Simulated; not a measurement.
## A basis-limit estimate, worked out

The pair of CH$_{3}$F (SMILES CF, atoms 1–5) and CH$_{3}$F (SMILES CF, atoms 6–10), both closed shells, in one local arrangement (a lower one may exist), relaxed at PBE0-D4/def2-TZVP:

C1  (-0.003, 0.069, -1.922)
F2  (1.121, 0.517, -1.253)
H3  (-0.405, 0.888, -2.521)
H4  (-0.740, -0.260, -1.188)
H5  (0.283, -0.762, -2.571)
C6  (0.003, -0.069, 1.922)
F7  (-1.126, -0.507, 1.254)
H8  (0.737, 0.269, 1.189)
H9  (0.407, -0.897, 2.508)
H10  (-0.278, 0.753, 2.583)
(Å)

Both fragments are computed in the basis of the whole pair.

Program: an electronic-structure code. Basis: def2-TZVPPD and def2-QZVPPD. Cores are frozen in the correlated methods.

Energies in eV:

| quantity | pair | first fragment | second fragment |
| --- | --- | --- | --- |
| Hartree–Fock, triple zeta (X = 3) | -7570.41569 | -3785.18637 | -3785.18637 |
| Hartree–Fock, quadruple zeta (X = 4) | -7570.73504 | -3785.34611 | -3785.34611 |
| MP2 correlation, X = 3 | -23.73672 | -11.84713 | -11.84713 |
| MP2 correlation, X = 4 | -25.58109 | -12.76684 | -12.76684 |
| CCSD(T) correlation, X = 3 | -25.37495 | -12.66372 | -12.66372 |

Q: Work out the interaction energy at the basis limit: extrapolate Hartree–Fock as E(X) = E∞ + A exp(−7.88 √X) and the MP2 correlation as E(X) = E∞ + B X^−2.97 (the exponents that Neese and Valeev fitted for def2-TZVPP and QZVPP, reused here for the diffuse sets), then add CCSD(T) − MP2 in triple zeta.

A: Each step is linear, so take the differences first (pair − first fragment − second fragment): Hartree–Fock -0.04295 (X = 3) and -0.04282 (X = 4); MP2 correlation -0.04246 and -0.04741; CCSD(T) correlation -0.04751.
Two points give E∞ = E(4) + w [E(4) − E(3)], with w = 1/(exp(7.88 (2 − √3)) − 1) = 0.1377 for Hartree–Fock and w = 1/((4/3)^2.97 − 1) = 0.7407 for the correlation.
Hartree–Fock: -0.04282 + 0.1377 × 0.00013 = -0.0428 eV.
MP2 correlation: -0.04741 + 0.7407 × (-0.00495) = -0.0511 eV.
CCSD(T) − MP2: -0.04751 − (-0.04246) = -0.0050 eV.
Sum: -0.0428 + (-0.0511) + (-0.0050) = -0.0989 eV, or -2.28 kcal/mol. Plain CCSD(T) in triple zeta gives -0.0905 eV, so the larger basis shifts the result by -0.0084 eV.

No T1 diagnostic of these runs exceeds 0.011.

For scale, one of the runs: CCSD(T)/def2-TZVPPD, 256 basis functions, launched by `dft run in.yaml --threads 4 --pin off --events-out ev --progress --plain --max-ram 9574MiB`. Hardware: 4 CPU threads of an Arm Neoverse V1, shared host. Wall time 2.5 min; peak host memory 6.2 GiB.
